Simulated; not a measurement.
Atom: barium atom, Ba, net charge 0, singlet state.

Quantity: triplet-singlet gap (E(triplet) - E(singlet); each state is the SCF solution reached for its spin; for the triplet the Hartree-Fock reference is unstable and T1 is 0.004; for the singlet the Hartree-Fock reference is unstable and T1 is 0.017), in kcal/mol. Valence correlation only, unless marked. UHF or UKS for open shells. Spin-orbit coupling is left out. Frozen are the shells of the preceding noble gas and the d and f shells that filled before the atom's block. The outer core of K, Ca and their heavier congeners is not correlated, a term that matters for these elements. In def2 rows, elements after Kr have scalar-relativistic effective core potentials. CBS(X,Y): correlation extrapolated as X^-3; Hartree-Fock from the larger set. [CCSD(T)-MP2]/basis is that difference in the basis named.

| level | program | triplet-singlet gap (kcal/mol) |
|---|---|---|
| HF/def2-TZVPPD | unnamed code | 19.5 |
| RI-HF/def2-QZVPPD | unnamed code | 18.3 |
| r2SCAN/def2-TZVPD | unnamed code | 13.4 |
| SCS-MP2/def2-TZVPPD | unnamed code | 30.3 |
| CCSD(T)/def2-SVPD | unnamed code | 30.6 |
| RI-MP2/CBS(def2-TZVPPD,def2-QZVPPD)+[CCSD(T)-MP2]/def2-TZVPPD | unnamed code | 32.3 |

The program is a first-principles code.
